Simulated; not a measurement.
PBE against CCSD(T) for hydrogen sulfide. Each level is taken at its own relaxed geometries (where no basis is named, def2-TZVP; correlated levels with the program's default frozen cores; DFT functionals carry a dispersion term only where D3 is named; B3LYP without a tag has the VWN-RPA local term).

The structure compared is the lowest at CCSD(T) among those that both levels reach and that pass the checks made (modes over 15 cm⁻¹, clear bonding, no singlet with degenerate open orbitals and, where defined, T1 under 0.022 for singlets or 0.03 for open shells and <S²> within 0.1 of the pure value). Its geometry at CCSD(T):

```xyz
3

S     -0.0203     0.6170    -0.0062
H     -0.9596    -0.3403     0.0129
H      0.9799    -0.2767    -0.0068
```
Charge 0, spin multiplicity 1.

```
quantity                                              BLYP/6-31G*  B3LYP/6-31G*  HF/STO-3G    PBE  r2SCAN  CAM-B3LYP    MP2  CCSD(T)  PBE − CCSD(T)
----------------------------------------------------  -----------  ------------  ---------  -----  ------  ---------  -----  -------  -------------
mean S–H bond of the singlet (Å)                            1.362         1.350      1.329  1.352   1.342      1.339  1.336    1.341         +0.011
highest mode of the singlet (cm⁻¹)                           2608          2709       3322   2646    2722       2742   2797     2731            -85
harmonic zero-point energy of the singlet (kcal/mol)         9.16          9.50      11.73   9.21    9.48       9.57   9.74     9.54          -0.33
```

Singlets are restricted at MP2, CCSD(T). Singlets are unrestricted at BLYP/6-31G*, B3LYP/6-31G*, HF/STO-3G, PBE, r2SCAN, CAM-B3LYP. CCSD(T) started from a stationary point reached with r2SCANh/def2-TZVP; MP2 started from a stationary point reached with r2SCANh/def2-TZVP. Only some starts were tried; other isomers or loose complexes may lie lower. Multiplicity 3 is left out (loose pieces at CCSD(T)). Multiplicity 5 is left out (unconverged or unlike at the two levels, or too high above the lowest end found). Modes are matched by rank, not by symmetry. 

CCSD(T) is a level with limits of its own, so these are differences from it and not errors. Differences are taken before rounding.
Bonds are judged by distance (1.2 times the sum of covalent radii, 1.32 for bridging hydrogen, 1.5 where pieces are held stiffly; atoms across a flat four-ring of two O, N, S or halogen bridges, and doubly bridged s-block atoms, are not joined).
